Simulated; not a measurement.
Reaction: SO2 (SMILES O=S=O) → SO2 (parent SMILES O=S=O, triplet)
Each species at its own B3LYP-D3(BJ)/def2-TZVP minimum.

Property: adiabatic triplet-singlet gap (electronic), in kcal/mol. Radicals and triplets start from unrestricted determinants; spin-orbit coupling is neglected. CBS(X,Y): correlation extrapolated as X^-3, Hartree-Fock from the larger set (Q,5: extrapolated as (X+1)exp(-9√X)). A bracket is a step between two methods taken in the basis named. Functionals run without relativity, which enters their misses. Double hybrids freeze cores in their MP2 part. '+ core + X2C': CCSD(T) terms for core correlation (cc-pwCVTZ, 1s frozen past Ne) and scalar relativity (cc-pVTZ-DK). The restricted determinant of O2S (O=S=O, singlet) is unstable towards broken spin symmetry in at least one set run. The UHF reference of O2S (parent SMILES O=S=O, triplet) is spin-contaminated (<S^2> up to 0.09 over the pure value in the sets run). The determinant of O2S (parent SMILES O=S=O, triplet) is a saddle point of the SCF energy; a lower one exists, which strains HF and MP2. The spin of O2S (parent SMILES O=S=O, triplet) was assumed, and the state is the lowest solution found for it.

CCSD(T)/CBS(cc-pV(Q+d)Z,cc-pV(5+d)Z) + [CCSDT(Q) - CCSD(T)]/cc-pV(T+d)Z + core + X2C gives 74.7 kcal/mol.

Question: What does PBE/def2-TZVPD give here, and how do the other levels compare?

Answer: PBE gives 64.0 kcal/mol, 10.7 kcal/mol below it. Differences of the others: r2SCAN/def2-TZVPD -12.1; B3LYP/def2-TZVPD -8.3; PBE0/def2-TZVPD -8.5; B2PLYP/def2-TZVPD -4.5; CCSD(T)/CBS(cc-pV(Q+d)Z,cc-pV(5+d)Z) + core + X2C 0.9 kcal/mol.
